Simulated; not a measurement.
GaBPH (H-bridged), triplet: the ladder up to UCCSDT(Q)

Geometry: that of the GaBPH (H-bridged), singlet, kept fixed.

```xyz
4

Ga    0.0000   -0.2748    2.2912
B     0.0000   -0.2972    0.0627
P     0.0000   -0.3214   -1.6468
H     0.0000    0.8934   -0.7071
```

Basis cc-pVDZ. Only valence electrons are correlated (noble-gas cores and the filled d shells of p-block atoms frozen), which leaves 12 electrons in 44 orbitals. Prefix R: restricted or restricted open-shell reference; prefix U: unrestricted. No spin–orbit coupling is included, and no scalar relativity.

Full CI isn't at hand for all of this; UCCSDT(Q) serves as the reference, and is uncertain by about the last step of the cluster series. The frozen core follows each run's orbitals, which can shift R against U totals by a few meV for light atoms and by up to 0.1 eV past Ca.

Unrestricted rows (U) aren't spin-pure: their determinants' ⟨S²⟩ exceeds S(S+1) by up to 0.14, so they mix in states of higher spin.

```
UHF ⟨S²⟩                          : 2.136
T1 diagnostic (RCCSD)             : 0.0454
largest doubles amplitude (RCCSD) : 0.077
T1 diagnostic (UCCSD)             : 0.0478
```

| level | E − E(UHF) (eV) |
| --- | --- |
| UMP2 | -6.0330 |
| UCCSD | -7.0228 |
| UCCSD(T) | -7.4098 |

Question: Estimate how far UCCSDT(Q) in cc-pVDZ lies from UCCSD(T). The table doesn't fix it; the size of (T) and the diagnostics are the guide.

Answer: UCCSDT(Q) in cc-pVDZ lies 92 meV below UCCSD(T), which is 24 % of the (T) step (-387 meV). T1 is raised, the determinant isn't spin-pure, but (T) still catches most of what CCSD lacks. The miss exceeds 1 kcal/mol.

The other levels:

```json
{"level": "UCCSDT", "E − E(UCCSDT(Q)) (meV)": "36", "wall time": "–"}
```

Run but not shown, since their state, orbitals or frozen core can't be matched to the reference's or they repeat it: RHF, RMP2, CISD, RCCSD, RCCSD(T), BCCD(T), RCCSDT, RCCSDT(Q).

Cost: 83 timed runs behind this (inputs of 4 atoms) took 1.4 s to 3.3 min of wall time each (median 8 s), on one thread of Arm Neoverse V1. Of these: BCCD(T)/cc-pVDZ (5 runs), 2.1 to 29 s each; CCSD(T)/cc-pVDZ (8 runs), 2 to 49 s each; CCSDT(Q)/cc-pVDZ (8 runs), 29 s to 3.3 min each. Launch command: `dft run in.yaml --threads 1 --pin off --events-out ev --progress --plain --max-ram 2393MiB`. The times give a sense of scale, and aren't a controlled comparison. The hosts were shared, and the program was a development build.
